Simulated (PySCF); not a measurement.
# C4H6 (2-butyne): MP2/3-21G

Aim: the vertical ionisation energy of C4H6 (2-butyne) at MP2/3-21G, from 2 runs. 

The results are computed with PySCF 2.14.0.

## Step 1: The system as given

C4H6: 10 atoms, total charge 0, spin state singlet. SMILES: `CC#CC`. The shape is that of a PBE0-D4/def2-TZVP optimisation.

Bond lengths: C1–C2 1.451 Å, C2–C3 1.202 Å, C3–C4 1.451 Å, C1–H5 1.093 Å, C1–H6 1.093 Å, C1–H7 1.093 Å, C4–H8 1.093 Å, C4–H9 1.093 Å, C4–H10 1.093 Å. Some angles: C1–C2–C3 180.0°, C2–C3–C4 180.0°, C2–C1–H5 111.1°, C2–C1–H6 111.1°, C2–C1–H7 111.1°, C3–C4–H8 111.1°, C3–C4–H9 111.1°, C3–C4–H10 111.1°, H5–C1–H6 107.8°, H5–C1–H7 107.8°.

## Step 2: The energy at MP2/3-21G

start.xyz reads:

```xyz
10

C     -0.988400     1.211300    -1.318100
C     -0.283900     0.351000    -0.385600
C      0.299800    -0.361500     0.386500
C      1.005100    -1.221500     1.318700
H     -1.555600     0.623200    -2.044200
H     -1.691300     1.865400    -0.795800
H     -0.291300     1.844700    -1.872600
H      2.083000    -1.195200     1.139600
H      0.830200    -0.909200     2.351500
H      0.675500    -2.259300     1.223000
```

run.py reads:

```python
from pyscf import gto, mp

mol = gto.Mole()
mol.atom = 'start.xyz'
mol.max_memory = 1860
mol.basis = '3-21g'
mol.verbose = 3
mol.spin = 0
mol.build()

hf = mol.RHF()
hf.conv_tol = 1e-10
hf.kernel()
if not hf.converged:
    hf = hf.newton().run(hf.mo_coeff, hf.mo_occ)

pt = mp.MP2(hf, frozen=4).run()
e_tot = pt.e_tot
print('E(%s) = %.9f' % ('MP2', e_tot))
```

Command:

```bash
$ OMP_NUM_THREADS=1 python run.py
```

Standard output:

```text
converged SCF energy = -154.052676116417
E(RMP2) = -154.41085846516  E_corr = -0.358182348743167
E(SCS-RMP2) = -154.412726196216  E_corr = -0.360050079799722
E(MP2) = -154.410858465
```

Wall time 0.95 s (1 thread of Arm Neoverse V1, shared host); peak memory 0.12 GiB.

## Step 3: The doublet cation

run.py reads:

```python
from pyscf import gto, mp

mol = gto.Mole()
mol.atom = '''
C     -1.867805     2.289025    -2.490848
C     -0.536493     0.663294    -0.728678
C      0.566540    -0.683136     0.730379
C      1.899364    -2.308300     2.491982
H     -2.939658     1.177677    -3.862978
H     -3.196094     3.525095    -1.503844
H     -0.550477     3.485978    -3.538701
H      3.936300    -2.258601     2.153532
H      1.568851    -1.718139     4.443691
H      1.276510    -4.269458     2.311135
'''
mol.unit = 'bohr'
mol.spin = 1
mol.basis = '3-21g'
mol.charge = 1
mol.verbose = 3
mol.max_memory = 1860
mol.build()

mf = mol.UHF()
mf.conv_tol = 1e-10
mf.kernel()
if not mf.converged:
    mf = mf.newton().run(mf.mo_coeff, mf.mo_occ)

pt = mp.MP2(mf, frozen=4).run()
energy = pt.e_tot
print('E = %.10f Eh' % energy)
```

Command:

```bash
$ OMP_NUM_THREADS=1 python run.py
```

Standard output:

```text
converged SCF energy = -153.735726053432  <S^2> = 0.7536036  2S+1 = 2.0036004
E(UMP2) = -154.056874543739  E_corr = -0.321148490307638
E(SCS-UMP2) = -154.058880510428  E_corr = -0.323154456996548
E = -154.0568745437 Eh
```

Wall time 1.1 s (1 thread of Arm Neoverse V1, shared host); peak memory 0.13 GiB.

## Step 4: Outcome

At MP2/3-21G, 4 core orbitals frozen:

| quantity | value |
| --- | --- |
| singlet C4H6: total energy | -154.41086 Eh |
| singlet C4H6: dipole moment (Hartree–Fock density) | 0.00 D |
| singlet C4H6: HOMO energy (Hartree–Fock orbitals) | -9.82 eV |
| singlet C4H6: LUMO energy (Hartree–Fock orbitals) | 6.25 eV |
| singlet C4H6: HOMO–LUMO gap (Hartree–Fock orbitals) | 16.07 eV |
| singlet C4H6: correlation energy (4 core orbitals frozen) | -358.2 mEh |
| doublet cation: total energy | -154.05687 Eh |
| doublet cation: HOMO energy (Hartree–Fock orbitals) (highest over α and β) | -17.55 eV |
| doublet cation: LUMO energy (Hartree–Fock orbitals) (lowest over α and β) | -7.43 eV |
| doublet cation: correlation energy (4 core orbitals frozen) | -321.1 mEh |
| doublet cation: ⟨S²⟩ of the reference determinant | 0.754 |
| vertical ionisation energy (to the doublet cation) | 9.632 eV |

The vertical ionisation energy comes to 9.63 eV (929 kJ/mol).
